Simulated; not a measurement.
A first try at a composite energy at a relaxed geometry of H₆PSi (charge +1), SMILES [SiH3][PH3+], using the program through its Python package.

Contents of `h6psi.xyz`:
```text
8

Si   -1.10410    0.12490   -0.01860
P     1.07270   -0.12130    0.01810
H    -1.70550   -0.79330   -1.01990
H    -1.45430    1.52290   -0.37940
H    -1.67590   -0.18260    1.31770
H     1.47570   -1.43140    0.35530
H     1.70950    0.72470    0.95140
H     1.68190    0.15620   -1.22450
```

`composite_h6psi.py`
```python
# -*- coding: utf-8 -*-
"""A composite energy for H6PSi(+): DFT geometry, MP2 basis limit, coupled-cluster correction."""

from dataclasses import dataclass
import itertools

import dft
from ase.data import atomic_numbers, covalent_radii
import numpy as np


@dataclass(frozen=True)
class Settings:
    basis_set: str = "def2-SVP"
    functional: str = "pbe0"
    charge: int = 1
    cutoff: int = 500


opts = Settings()

geometry = dft.Crystal.molecule_from_extxyz("h6psi.xyz")

base = geometry.calculation()
base = base.basis(gaussian=opts.basis_set)
base = base.functional(opts.functional)
base = base.charge(opts.charge)
base = base.basis(opts.cutoff)
symbols = [site.symbol for site in geometry.cartesian_sites]
start = np.array([site.position_ang for site in geometry.cartesian_sites], dtype=float)
summary = base.relax(force_tolerance=0.01, max_steps=30).run().report
end = np.array(summary["positions_ang"])
# pairs closer than 1.2 times the sum of covalent radii, before or after
radius = [covalent_radii[atomic_numbers[s]] for s in symbols]
span = lambda where, i, j: np.linalg.norm(where[i] - where[j])
bonded = [(i, j) for i, j in itertools.combinations(range(len(symbols)), 2) if min(span(start, i, j), span(end, i, j)) < 1.2 * (radius[i] + radius[j])]
print("pair        before    after (A)")
for i, j in bonded:
    print(f"{symbols[i]}{i}-{symbols[j]}{j}".ljust(10), f"{span(start, i, j):8.4f} {span(end, i, j):8.4f}")
for first, second in list(itertools.combinations(bonded, 2)):
    shared = set(first) & set(second)
    if shared and symbols[(j := shared.pop())] != "H":
        i, k = sorted((set(first) | set(second)) - {j})
        u, v = end[i] - end[j], end[k] - end[j]
        angle = np.degrees(np.arccos(np.clip(u @ v / np.linalg.norm(u) / np.linalg.norm(v), -1, 1)))
        print(f"final angle {symbols[i]}{i}-{symbols[j]}{j}-{symbols[k]}{k}: {angle:.2f} deg")

minimum = dft.Crystal.molecule()
for symbol, place in zip(symbols, end):
    minimum = minimum.atom(symbol, place.tolist())
at_minimum = minimum.calculation().charge(opts.charge)
# MP2 extrapolated to the basis limit, plus the small-basis difference CCSD(T) - MP2
level = lambda method, basis: at_minimum.basis(gaussian=basis).correlation(method).run().report
small, large, cluster = level("mp2", "cc-pVDZ"), level("mp2", "cc-pVTZ"), level("ccsd_t", "cc-pVDZ")
corr = lambda each: (each["free_energy_ev"] - each["reference_energy_ev"]) / 27.211386246
mp2_limit = (27 * corr(large) - 8 * corr(small)) / 19
pieces = {"HF / cc-pVTZ": large["reference_energy_ev"] / 27.211386246, "MP2 correlation, DZ-TZ limit": mp2_limit, "CCSD(T) - MP2 / cc-pVDZ": corr(cluster) - corr(small)}
for name, value in pieces.items():
    print(f"{name:32s} {value:14.6f} Ha")
print(f"{'sum':32s} {sum(pieces.values()):14.6f} Ha")
print("T1 diagnostic", round(cluster["correlation"]["coupled_cluster"]["t1_diagnostic"], 4))
```

```console
$ python composite_h6psi.py
Traceback (most recent call last):
  File "composite_h6psi.py", line 31, in <module>
    summary = base.relax(force_tolerance=0.01, max_steps=30).run().report
              ~~~~~~~~~~~~~~~~~~~~~~~~~~~~~~~~~~~~~~~~~~~~~~~~~~^^
  ...
dft.RefusalError: invalid value for `basis.gaussian`: such a run doesn't read basis.ecutwfc; remove what it names
$ echo $?
1
```
(Library frames cut from the traceback.)

Find the fault and give the corrected script.

The fault: a plane-wave cutoff beside a Gaussian basis. The cap on steps that the faulty run carried goes too. The correction:

```diff
--- before
+++ after
@@ -16,3 +16,2 @@
     charge: int = 1
-    cutoff: int = 500
 
@@ -27,6 +26,5 @@
 base = base.charge(opts.charge)
-base = base.basis(opts.cutoff)
 symbols = [site.symbol for site in geometry.cartesian_sites]
 start = np.array([site.position_ang for site in geometry.cartesian_sites], dtype=float)
-summary = base.relax(force_tolerance=0.01, max_steps=30).run().report
+summary = base.relax(force_tolerance=0.01).run().report
 end = np.array(summary["positions_ang"])
```

With that change:

Running `python composite_h6psi.py` prints:
```text
pair        before    after (A)
Si0-P1       2.1910   2.3219
Si0-H2       1.4857   1.4823
Si0-H3       1.4857   1.4823
Si0-H4       1.4857   1.4823
P1-H5        1.4116   1.4125
P1-H6        1.4115   1.4125
P1-H7        1.4114   1.4125
final angle P1-Si0-H2: 102.15 deg
final angle P1-Si0-H3: 102.15 deg
final angle P1-Si0-H4: 102.15 deg
final angle Si0-P1-H5: 113.45 deg
final angle Si0-P1-H6: 113.45 deg
final angle Si0-P1-H7: 113.45 deg
final angle H2-Si0-H3: 115.69 deg
final angle H2-Si0-H4: 115.69 deg
final angle H3-Si0-H4: 115.69 deg
final angle H5-P1-H6: 105.21 deg
final angle H5-P1-H7: 105.21 deg
final angle H6-P1-H7: 105.21 deg
HF / cc-pVTZ                        -632.941611 Ha
MP2 correlation, DZ-TZ limit          -0.303794 Ha
CCSD(T) - MP2 / cc-pVDZ               -0.056896 Ha
sum                                 -633.302301 Ha
T1 diagnostic 0.0112
```

What to keep in mind:
- Total energies depend on the basis set; only differences at equal settings carry meaning.
- The sum leaves out core correlation, relativity, the Hartree-Fock basis error and zero-point energy; a DZ-TZ extrapolation is rough.
- Inner cores stay frozen, so this is valence correlation.
- For Al to Cl the sets with a tight d function, cc-pV(X+d)Z, are usual.
- An extrapolation from small basis sets is rough.
- Hardware and time: 13 s on 1 thread of Arm Neoverse V1, on a shared host, peak memory 0.3 GiB.
